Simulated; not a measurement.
System: lithium hydride, LiH, charge 0, multiplicity 1. SMILES: [LiH]
Geometry from a B3LYP-D3(BJ)/def2-TZVP optimisation:
```
Li
H 1 1.5907
```
Charge 0, spin multiplicity 1.

Wanted: vertical triplet-singlet gap, E(triplet) - E(singlet), in eV. Terms: open shells spin-unrestricted; 6-31G* and kin with 6d, 5d where marked; each state is the SCF solution reached for its charge and spin; no spin-orbit coupling; non-relativistic. First-principles rows: single points at B3LYP-D3(BJ) geometries. Levels can end on unlike triplets.

```csv
species,coefficient,"E at B3LYP/6-31G*, Eh","E at PBE/def2-TZVPD, Eh"
"charge 0, triplet",+1,-7.95841,-7.93201
"charge 0, singlet",-1,-8.08181,-8.04584
```

 1 Eh = 27.2114 eV.

Q: Work the quantity out at each level.

A: 
- B3LYP/6-31G*: the sum of coefficient times E is 0.12340 Eh, or 3.358 eV. Result: 3.36 eV.
- PBE/def2-TZVPD: the sum of coefficient times E is 0.11383 Eh, or 3.097 eV. Result: 3.10 eV.
